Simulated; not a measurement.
# Si2H3Cl: a reaction over two bond lengths

How does the energy of ClH₃Si₂ change over two coordinates at once? A grid of runs gives the map.

Computed with an electronic-structure code. Level: RKS B3LYP-D4/def2-SVP.

**1. Reference: Si₂H₃Cl by itself**

Input file input.yaml:

```yaml
crystal:
  periodic: [false, false, false]
  atoms:
    - { symbol: H, position_ang: [-0.518878, 0.562869, 0.802529] }
    - { symbol: Si, position_ang: [0.787699, -0.303964, 0.130674] }
    - { symbol: Si, position_ang: [-1.48821, -0.725779, 0.046795] }
    - { symbol: Cl, position_ang: [-1.883469, 0.384083, -1.742396] }
    - { symbol: H, position_ang: [1.516789, -0.630405, 1.413394] }
    - { symbol: H, position_ang: [1.58617, 0.713198, -0.650996] }
basis:
  gaussian: { orbitals: def2-SVP }
hamiltonian:
  xc: { name: B3LYP }
  dispersion: d4
output:
  forces: true
relax:
  f_tol: 0.02
  max_steps: 120
  constraints: [{ distance: [0, 2] }, { distance: [0, 1] }]
  escape_saddle: false
```

Command:

```
> dft run input.yaml --threads 1 --pin off --max-ram 2560MiB --backend cpu --events-out ev --progress --plain --runs-dir out
```

Standard output (excerpt; [...] marks lines left out):

```text
Warning: RAYON_NUM_THREADS=1 ignored (pool sized by the plan → 1); use --threads N
[...]
Functional definition: B3LYP
[...]
686 factors; integrals over basis functions are off by at most 2.3e-4 eV
[...]
mean field -28318.49499981 eV, -1040.6854962777 hartree, gradient 3.5e-5 eV, S^2 0.000000; 0 other end points of the search recorded, 0 dependent functions left out
[...]
reference -28318.49522757 eV, -1040.6855046476 hartree; 24, 24 occupied and 45, 45 virtual orbitals, 686 factors
relax step   1: F+E_penalty+E_count = -28318.75680962 eV  Δ(F+E_penalty+E_count) = +0.000e0 eV  max|allowed force component| = 2.109e-1 eV/Å  Δτ_max = 0.0000 Å  (23 SCF iters, accepted)
[...]
relax step   2: F+E_penalty+E_count = -28318.76059776 eV  Δ(F+E_penalty+E_count) = -3.788e-3 eV  max|allowed force component| = 5.622e-2 eV/Å  Δτ_max = 0.0135 Å  (23 SCF iters, accepted)
[...]
relax step   3: F+E_penalty+E_count = -28318.76097289 eV  Δ(F+E_penalty+E_count) = -3.751e-4 eV  max|allowed force component| = 1.185e-2 eV/Å  Δτ_max = 0.0075 Å  (22 SCF iters, accepted)
  distance H 0 - Si 2 held at 1.780829 Å   reaction = -3.4462e-1 eV/Å
  distance H 0 - Si 1 held at 1.705852 Å   reaction = +4.8456e-1 eV/Å
686 factors; integrals over basis functions are off by at most 2.3e-4 eV
[...]
mean field -28318.49921040 eV, -1040.6856510138 hartree, gradient 8.4e-6 eV, S^2 0.000000; 1 other end points of the search recorded, 0 dependent functions left out
[...]
reference -28318.49943771 eV, -1040.6856593675 hartree; 24, 24 occupied and 45, 45 virtual orbitals, 686 factors
Total energy: -28318.76120020 eV, -1040.6952789616 hartree
Atom 0 at    -0.522620     0.569745     0.803304 Å, force     0.554938     0.008624    -0.039808 eV/Å
Atom 1 at     0.788156    -0.296973     0.139529 Å, force    -0.384188     0.236478     0.192517 eV/Å
Atom 2 at    -1.483723    -0.724504     0.046631 Å, force    -0.178945    -0.253489    -0.144732 eV/Å
Atom 3 at    -1.875600     0.381361    -1.743636 Å, force    -0.003710     0.005151    -0.008310 eV/Å
Atom 4 at     1.520520    -0.634836     1.399515 Å, force     0.009986    -0.001889     0.006643 eV/Å
Atom 5 at     1.573368     0.705208    -0.645343 Å, force     0.001919     0.005125    -0.006309 eV/Å
Dipole moment:     0.377344    -0.102039     0.183635 e Å
```

Run time: 7.7 s. Hardware: 1 thread of Arm Neoverse V1, shared host; peak memory 0.13 GiB.

Relaxation path:

```
step  energy from step 1 (eV)  largest force component (eV/Å)
   1                   0.0000                          0.2109
   2                  -0.0038                          0.0562
   3                  -0.0042                          0.0119
```

Bond lengths before and after, largest changes first:

```
   bond  before (Å)  after (Å)  change (Å)
 Si2–H6       1.511      1.496      -0.015
 Si2–H5       1.511      1.496      -0.015
Si2–Si3       2.316      2.314      -0.003
Si3–Cl4       2.142      2.140      -0.002
 H1–Si2       1.706      1.706      +0.000
```

**2. The grid**

The axes are (1) distance H1–Si3 (bond that forms): 13 values from 1.278 to 3.078 Å; (2) distance H1–Si2 (bond that breaks): 13 values from 1.278 to 2.778 Å.

Relaxed at each point: all other coordinates. Energies count from a guessed transition structure relaxed with its forming and breaking bonds held. Points are written as (first, second).

Below, 3 of the grid's runs; all are launched alike.

**3. The run at (3.078 Å, 1.543 Å)**

Input file input.yaml:

```yaml
crystal:
  periodic: [false, false, false]
  atoms:
    - { symbol: H, position_ang: [-0.016313, 1.108592, 1.223061] }
    - { symbol: Si, position_ang: [0.539438, -0.040363, 0.355944] }
    - { symbol: Si, position_ang: [-1.489641, -1.124074, -0.299631] }
    - { symbol: Cl, position_ang: [-1.872071, 0.277627, -1.843212] }
    - { symbol: H, position_ang: [1.446606, -0.814131, 1.257196] }
    - { symbol: H, position_ang: [1.392081, 0.592354, -0.693358] }
basis:
  gaussian: { orbitals: def2-SVP }
hamiltonian:
  xc: { name: B3LYP }
  dispersion: d4
output:
  forces: true
relax:
  f_tol: 0.02
  max_steps: 50
  escape_saddle: false
  constraints: [{ distance: [0, 2] }, { distance: [0, 1] }]
scf:
  lower_state_search: "off"
```

Command:

```
> dft run input.yaml --threads 1 --pin off --max-ram 2560MiB --backend cpu --events-out ev --progress --plain --runs-dir out
```

Standard output (excerpt; [...] marks lines left out):

```text
Warning: RAYON_NUM_THREADS=1 ignored (pool sized by the plan → 1); use --threads N
[...]
[... 1 set-up line as earlier in the session ...]
[...]
687 factors; integrals over basis functions are off by at most 1.5e-4 eV
[...]
mean field -28318.84498800 eV, -1040.6983581064 hartree, gradient 6.9e-6 eV, S^2 0.000000; 0 other end points of the search recorded, 0 dependent functions left out
[...]
reference -28318.84522299 eV, -1040.6983667422 hartree; 24, 24 occupied and 45, 45 virtual orbitals, 687 factors
relax step   1: F+E_penalty+E_count = -28319.10082290 eV  Δ(F+E_penalty+E_count) = +0.000e0 eV  max|allowed force component| = 4.376e-1 eV/Å  Δτ_max = 0.0000 Å  (13 SCF iters, accepted)
[...]
relax step   3: F+E_penalty+E_count = -28319.11679947 eV  Δ(F+E_penalty+E_count) = -2.923e-3 eV  max|allowed force component| = 3.003e-2 eV/Å  Δτ_max = 0.0211 Å  (18 SCF iters, accepted)
[...]
relax step   4: F+E_penalty+E_count = -28319.11694428 eV  Δ(F+E_penalty+E_count) = -1.448e-4 eV  max|allowed force component| = 1.121e-2 eV/Å  Δτ_max = 0.0044 Å  (13 SCF iters, accepted)
  distance H 0 - Si 2 held at 3.078000 Å   reaction = -1.2327e-1 eV/Å
  distance H 0 - Si 1 held at 1.543000 Å   reaction = +6.8699e-1 eV/Å
Total energy: -28319.11717904 eV, -1040.7083609427 hartree
Atom 0 at    -0.027938     1.119462     1.235442 Å, force     0.320736    -0.417221    -0.324143 eV/Å
Atom 1 at     0.565658    -0.019622     0.380468 Å, force    -0.253072     0.511747     0.378315 eV/Å
Atom 2 at    -1.470405    -1.116966    -0.311090 Å, force    -0.053990    -0.090273    -0.070563 eV/Å
Atom 3 at    -1.887808     0.275838    -1.853181 Å, force    -0.004518     0.000770     0.008812 eV/Å
Atom 4 at     1.444951    -0.839967     1.269066 Å, force    -0.005549     0.002002     0.001302 eV/Å
Atom 5 at     1.375642     0.581260    -0.720705 Å, force    -0.003607    -0.007026     0.006277 eV/Å
Dipole moment:     0.068227    -0.148323     0.090436 e Å
Checks for a lower state left out: stability, starts, cluster_reference, orbital_swaps, neighbouring_geometries, increment
```

Wall time 6 s (1 thread of Arm Neoverse V1, shared host); peak memory 0.12 GiB.

On the map this point reads −34 kJ/mol.

**4. Grid point (1.470 Å, 2.043 Å)**

Input file input.yaml:

```yaml
crystal:
  periodic: [false, false, false]
  atoms:
    - { symbol: H, position_ang: [-0.866164, 0.480512, 0.874931] }
    - { symbol: Si, position_ang: [0.853641, -0.309976, 0.106003] }
    - { symbol: Si, position_ang: [-1.454702, -0.626178, 0.106973] }
    - { symbol: Cl, position_ang: [-1.826493, 0.413311, -1.744146] }
    - { symbol: H, position_ang: [1.608138, -0.587024, 1.372878] }
    - { symbol: H, position_ang: [1.68568, 0.629358, -0.716637] }
basis:
  gaussian: { orbitals: def2-SVP }
hamiltonian:
  xc: { name: B3LYP }
  dispersion: d4
output:
  forces: true
relax:
  f_tol: 0.02
  max_steps: 50
  escape_saddle: false
  constraints: [{ distance: [0, 2] }, { distance: [0, 1] }]
scf:
  lower_state_search: "off"
```

Command:

```
> dft run input.yaml --threads 1 --pin off --max-ram 2560MiB --backend cpu --events-out ev --progress --plain --runs-dir out
```

Standard output:

```text
Warning: RAYON_NUM_THREADS=1 ignored (pool sized by the plan → 1); use --threads N
The last accepted step is kept in <dir> (removed where the run ends without a failure and the disk answers)
Engine: dft, aarch64-unknown-linux-gnu
[... 1 set-up line as earlier in the session ...]
  parameter a0 = 0.2
  parameter ax = 0.72
  parameter ac = 0.81
  exchange = (1 - a0 - ax)*slater_x + ax*b88_x + a0*exact_x
  correlation = (1 - ac)*vwn_rpa_c + ac*lyp_c
these checks for a lower state are left out or cut short: stability, starts, cluster_reference, orbital_swaps, neighbouring_geometries, increment
684 factors; integrals over basis functions are off by at most 2.6e-4 eV
mean field evaluation 1: about -28317.2705 eV, gradient 1.3e1 eV
mean field evaluation 2: about -28317.2676 eV, gradient 1.4e1 eV
mean field evaluation 4: about -28317.9379 eV, gradient 1.0e0 eV
mean field evaluation 8: about -28317.9420 eV, gradient 1.2e-2 eV
mean field evaluation 16: about -28317.9420 eV, gradient 3.6e-6 eV
mean field -28317.94200589 eV, -1040.6651741260 hartree, gradient 3.6e-6 eV, S^2 0.000000; 0 other end points of the search recorded, 0 dependent functions left out
the calculation of the forces begins
reference -28317.94223312 eV, -1040.6651824765 hartree; 24, 24 occupied and 45, 45 virtual orbitals, 684 factors
relax step   1: F+E_penalty+E_count = -28318.22631838 eV  Δ(F+E_penalty+E_count) = +0.000e0 eV  max|allowed force component| = 1.144e-1 eV/Å  Δτ_max = 0.0000 Å  (14 SCF iters, accepted)
  distance H 0 - Si 2 held at 1.470000 Å   reaction = -2.3865e0 eV/Å
  distance H 0 - Si 1 held at 2.043000 Å   reaction = +6.2400e-1 eV/Å
these checks for a lower state are left out or cut short: stability, starts, cluster_reference, orbital_swaps, neighbouring_geometries, increment
684 factors; integrals over basis functions are off by at most 2.5e-4 eV
mean field -28317.94609261 eV, -1040.6653243102 hartree, gradient 2.4e-6 eV, S^2 0.000000; 0 other end points of the search recorded, 0 dependent functions left out
the calculation of the forces begins
reference -28317.94632028 eV, -1040.6653326770 hartree; 24, 24 occupied and 45, 45 virtual orbitals, 684 factors
relax step   2: F+E_penalty+E_count = -28318.23063995 eV  Δ(F+E_penalty+E_count) = -4.322e-3 eV  max|allowed force component| = 8.697e-2 eV/Å  Δτ_max = 0.0322 Å  (17 SCF iters, accepted)
  distance H 0 - Si 2 held at 1.470000 Å   reaction = -2.3305e0 eV/Å
  distance H 0 - Si 1 held at 2.043000 Å   reaction = +5.1071e-1 eV/Å
these checks for a lower state are left out or cut short: stability, starts, cluster_reference, orbital_swaps, neighbouring_geometries, increment
684 factors; integrals over basis functions are off by at most 2.6e-4 eV
mean field -28317.94794198 eV, -1040.6653922733 hartree, gradient 2.0e-6 eV, S^2 0.000000; 0 other end points of the search recorded, 0 dependent functions left out
the calculation of the forces begins
reference -28317.94816984 eV, -1040.6654006471 hartree; 24, 24 occupied and 45, 45 virtual orbitals, 684 factors
relax step   3: F+E_penalty+E_count = -28318.23245194 eV  Δ(F+E_penalty+E_count) = -1.812e-3 eV  max|allowed force component| = 3.540e-2 eV/Å  Δτ_max = 0.0211 Å  (17 SCF iters, accepted)
  distance H 0 - Si 2 held at 1.470000 Å   reaction = -2.3147e0 eV/Å
  distance H 0 - Si 1 held at 2.043000 Å   reaction = +4.6066e-1 eV/Å
these checks for a lower state are left out or cut short: stability, starts, cluster_reference, orbital_swaps, neighbouring_geometries, increment
684 factors; integrals over basis functions are off by at most 2.6e-4 eV
mean field evaluation 32: about -28317.9463 eV, gradient 6.5e-1 eV
mean field -28317.94814282 eV, -1040.6653996541 hartree, gradient 2.2e-6 eV, S^2 0.000000; 0 other end points of the search recorded, 0 dependent functions left out
the calculation of the forces begins
reference -28317.94837072 eV, -1040.6654080293 hartree; 24, 24 occupied and 45, 45 virtual orbitals, 684 factors
relax step   4: F+E_penalty+E_count = -28318.23296330 eV  Δ(F+E_penalty+E_count) = -5.114e-4 eV  max|allowed force component| = 1.941e-2 eV/Å  Δτ_max = 0.0212 Å  (17 SCF iters, accepted)
  distance H 0 - Si 2 held at 1.470000 Å   reaction = -2.2897e0 eV/Å
  distance H 0 - Si 1 held at 2.043000 Å   reaction = +4.2621e-1 eV/Å
Total energy: -28318.23319120 eV, -1040.6758749889 hartree
Atom 0 at    -0.895229     0.446516     0.898626 Å, force     1.219245     1.562610     1.094118 eV/Å
Atom 1 at     0.839437    -0.289003     0.108817 Å, force    -0.357450     0.152926     0.171355 eV/Å
Atom 2 at    -1.443268    -0.652754     0.091062 Å, force    -0.837763    -1.705019    -1.269921 eV/Å
Atom 3 at    -1.814917     0.453253    -1.726029 Å, force    -0.007809    -0.003860     0.002120 eV/Å
Atom 4 at     1.600411    -0.537174     1.380006 Å, force    -0.003225     0.005671    -0.017084 eV/Å
Atom 5 at     1.713666     0.579164    -0.752480 Å, force    -0.012998    -0.012328     0.019412 eV/Å
Dipole moment:     0.594871    -0.059477     0.253419 e Å
Checks for a lower state left out: stability, starts, cluster_reference, orbital_swaps, neighbouring_geometries, increment
```

Run time: 6.2 s. Hardware: 1 thread of Arm Neoverse V1, shared host; peak memory 0.12 GiB.

Energy and force along the way:

```
step  energy from step 1 (eV)  largest force component (eV/Å)
   1                   0.0000                          0.1144
   2                  -0.0043                          0.0870
   3                  -0.0061                          0.0354
   4                  -0.0066                          0.0194
```

Bonds that changed most:

```
   bond  before (Å)  after (Å)  change (Å)
Si2–Si3       2.330      2.312      -0.018
Si3–Cl4       2.155      2.159      +0.004
 Si2–H6       1.500      1.503      +0.003
 Si2–H5       1.500      1.502      +0.002
 H1–Si3       1.470      1.470      +0.000
```

That is 51 kJ/mol from the zero.

**5. The run at (1.734 Å, 2.043 Å)**

Input file input.yaml:

```yaml
crystal:
  periodic: [false, false, false]
  atoms:
    - { symbol: H, position_ang: [-0.732694, 0.630091, 0.896751] }
    - { symbol: Si, position_ang: [0.856824, -0.363451, 0.084251] }
    - { symbol: Si, position_ang: [-1.452413, -0.703348, 0.053722] }
    - { symbol: Cl, position_ang: [-1.865499, 0.381878, -1.752024] }
    - { symbol: H, position_ang: [1.564898, -0.628168, 1.379207] }
    - { symbol: H, position_ang: [1.628985, 0.682999, -0.661905] }
basis:
  gaussian: { orbitals: def2-SVP }
hamiltonian:
  xc: { name: B3LYP }
  dispersion: d4
output:
  forces: true
relax:
  f_tol: 0.02
  max_steps: 50
  escape_saddle: false
  constraints: [{ distance: [0, 2] }, { distance: [0, 1] }]
scf:
  lower_state_search: "off"
```

Command:

```
> dft run input.yaml --threads 1 --pin off --max-ram 2560MiB --backend cpu --events-out ev --progress --plain --runs-dir out
```

Standard output (excerpt; [...] marks lines left out):

```text
Warning: RAYON_NUM_THREADS=1 ignored (pool sized by the plan → 1); use --threads N
[...]
[... 1 set-up line as earlier in the session ...]
[...]
687 factors; integrals over basis functions are off by at most 2.2e-4 eV
[...]
mean field -28318.14743431 eV, -1040.6727234810 hartree, gradient 2.4e-6 eV, S^2 0.000000; 0 other end points of the search recorded, 0 dependent functions left out
[...]
reference -28318.14766367 eV, -1040.6727319101 hartree; 24, 24 occupied and 45, 45 virtual orbitals, 687 factors
relax step   1: F+E_penalty+E_count = -28318.43464029 eV  Δ(F+E_penalty+E_count) = +0.000e0 eV  max|allowed force component| = 2.434e-1 eV/Å  Δτ_max = 0.0000 Å  (14 SCF iters, accepted)
[...]
relax step   4: F+E_penalty+E_count = -28318.45304831 eV  Δ(F+E_penalty+E_count) = -4.181e-4 eV  max|allowed force component| = 1.332e-2 eV/Å  Δτ_max = 0.0090 Å  (13 SCF iters, accepted)
[...]
relax step   5: F+E_penalty+E_count = -28318.45332149 eV  Δ(F+E_penalty+E_count) = -2.732e-4 eV  max|allowed force component| = 9.932e-3 eV/Å  Δτ_max = 0.0121 Å  (14 SCF iters, accepted)
  distance H 0 - Si 2 held at 1.733999 Å   reaction = +5.5885e-2 eV/Å
  distance H 0 - Si 1 held at 2.043000 Å   reaction = +1.1030e0 eV/Å
Total energy: -28318.45355115 eV, -1040.6839730676 hartree
Atom 0 at    -0.783120     0.615838     0.936929 Å, force     0.848790    -0.549193    -0.475391 eV/Å
Atom 1 at     0.835161    -0.315874     0.108117 Å, force    -0.876394     0.494884     0.453304 eV/Å
Atom 2 at    -1.472148    -0.706518     0.051848 Å, force     0.012275     0.038115     0.036187 eV/Å
Atom 3 at    -1.840449     0.384475    -1.765121 Å, force     0.003153     0.007468    -0.009323 eV/Å
Atom 4 at     1.602225    -0.627977     1.358003 Å, force     0.009500     0.002638     0.003649 eV/Å
Atom 5 at     1.658431     0.650058    -0.689775 Å, force     0.002676     0.006088    -0.008426 eV/Å
Dipole moment:     0.529683    -0.113034     0.202270 e Å
Checks for a lower state left out: stability, starts, cluster_reference, orbital_swaps, neighbouring_geometries, increment
```

It took 7.7 s on 1 thread of Arm Neoverse V1, shared host; peak memory 0.12 GiB.

Step by step:

```
step  energy from step 1 (eV)  largest force component (eV/Å)
   1                   0.0000                          0.2434
   2                  -0.0155                          0.1464
   3                  -0.0180                          0.0318
   4                  -0.0184                          0.0133
   5                  -0.0187                          0.0099
```

Bonds that changed most:

```
   bond  before (Å)  after (Å)  change (Å)
Si2–Si3       2.334      2.341      +0.007
Si3–Cl4       2.147      2.151      +0.004
 Si2–H6       1.499      1.499      -0.000
 Si2–H5       1.499      1.499      -0.000
```

On the map this point reads 30 kJ/mol.

**6. The map**

169 points were computed. Energies in kJ/mol, from a guessed transition structure relaxed with its forming and breaking bonds held:

| distance H1–Si2 (bond that breaks) (Å) ↓, distance H1–Si3 (bond that forms) (Å) → | 1.278 | 1.359 | 1.470 | 1.596 | 1.734 | 1.881 | 2.035 | 2.196 | 2.362 | 2.534 | 2.711 | 2.892 | 3.078 |
| --- | --- | --- | --- | --- | --- | --- | --- | --- | --- | --- | --- | --- | --- |
| 2.778 | 45 | 13 | −1 | 9 | 38 | 75 | 116 | 151 | 174 | 193 | 207 | 219 | 229 |
| 2.623 | 58 | 25 | 11 | 20 | 47 | 81 | 113 | 137 | 156 | 171 | 184 | 194 | 203 |
| 2.472 | 73 | 40 | 24 | 32 | 55 | 79 | 100 | 118 | 134 | 148 | 158 | 167 | 174 |
| 2.325 | 91 | 57 | 39 | 43 | 55 | 67 | 82 | 97 | 110 | 121 | 130 | 137 | 142 |
| 2.182 | 111 | 75 | 52 | 43 | 44 | 50 | 61 | 73 | 84 | 92 | 99 | 104 | 107 |
| 2.043 | 131 | 87 | 51 | 33 | 30 | 32 | 40 | 49 | 57 | 63 | 67 | 69 | 71 |
| 1.909 | 136 | 85 | 45 | 23 | 16 | 16 | 20 | 25 | 30 | 33 | 35 | 35 | 36 |
| 1.780 | 137 | 84 | 41 | 16 | 6 | 4 | 5 | 7 | 9 | 9 | 8 | 7 | 5 |
| 1.658 | 140 | 86 | 41 | 14 | 1 | −4 | −6 | −7 | −8 | −10 | −14 | −17 | −20 |
| 1.543 | 151 | 96 | 49 | 20 | 5 | −3 | −8 | −12 | −16 | −21 | −26 | −31 | −34 |
| 1.438 | 174 | 119 | 71 | 40 | 22 | 11 | 4 | −3 | −10 | −17 | −24 | −29 | −33 |
| 1.345 | 211 | 156 | 107 | 76 | 56 | 43 | 33 | 24 | 15 | 6 | −2 | −9 | −13 |
| 1.278 | 253 | 198 | 149 | 117 | 96 | 81 | 69 | 59 | 48 | 38 | 29 | 22 | 18 |

The dipole moment (D) at each point:

```csv
"distance H1–Si2 (bond that breaks) (Å) ↓, distance H1–Si3 (bond that forms) (Å) →",1.278,1.359,1.470,1.596,1.734,1.881,2.035,2.196,2.362,2.534,2.711,2.892,3.078
2.778,0.75,0.74,0.79,0.92,1.19,1.51,2.08,2.99,3.04,2.90,2.76,2.64,2.56
2.623,0.74,0.78,0.89,1.10,1.42,1.96,2.96,3.02,2.85,2.69,2.54,2.44,2.36
2.472,0.83,0.91,1.10,1.39,1.96,2.99,3.00,2.81,2.63,2.46,2.33,2.23,2.16
2.325,1.01,1.17,1.44,2.03,3.07,3.00,2.80,2.58,2.39,2.23,2.11,2.02,1.95
2.182,1.33,1.60,2.30,3.11,3.00,2.79,2.56,2.34,2.16,2.02,1.90,1.82,1.74
2.043,2.13,3.11,3.12,2.98,2.78,2.54,2.31,2.11,1.94,1.81,1.70,1.61,1.53
1.909,3.14,3.07,2.93,2.73,2.52,2.29,2.08,1.90,1.74,1.62,1.51,1.41,1.35
1.780,2.92,2.82,2.67,2.49,2.28,2.07,1.88,1.70,1.56,1.45,1.34,1.25,1.16
1.658,2.67,2.58,2.43,2.26,2.06,1.87,1.70,1.55,1.42,1.31,1.20,1.10,1.00
1.543,2.42,2.34,2.21,2.05,1.87,1.70,1.57,1.41,1.30,1.19,1.09,0.98,0.90
1.438,2.20,2.13,2.02,1.89,1.72,1.57,1.44,1.32,1.22,1.10,1.01,0.91,0.84
1.345,2.03,1.96,1.85,1.74,1.60,1.47,1.35,1.25,1.14,1.05,0.96,0.88,0.83
1.278,1.91,1.85,1.75,1.64,1.52,1.41,1.30,1.19,1.11,1.01,0.94,0.88,0.82
```

Energy (kJ/mol) at eleven even steps along the easiest path on the interpolated surface, from its minimum near (1.470 Å, 2.778 Å): −1, 14, 31, 43, 26, 4, −10, −15, −23, −31, −36.

**7. Outcome**

```
               quantity                                                                               value
           lowest point                                                      (3.078 Å, 1.543 Å), −34 kJ/mol
 highest computed point                                     (1.278 Å, 1.278 Å), 287 kJ/mol above the lowest
      dipole moment (D)  0.74 at (1.359 Å, 2.778 Å) to 3.14 at (1.278 Å, 1.909 Å); 0.90 at the lowest point
time for the whole task                                                     18 min on 1 thread, shared host
```

**Reading.** The lowest computed point is at (3.078 Å, 1.543 Å), −34 kJ/mol from a guessed transition structure relaxed with its forming and breaking bonds held. It lies at the edge of the scanned range, so the true minimum may lie outside. The highest computed point, (1.278 Å, 1.278 Å), lies 287 kJ/mol above the lowest. Two valleys reach the map's edge, at (1.470 Å, 2.778 Å) and at (3.078 Å, 1.543 Å). On the interpolated surface the pass between them lies about 45 kJ/mol above the first of these points and 80 kJ/mol above the second. The reference is spin-restricted, so regions with a bond pulled apart lie too high.
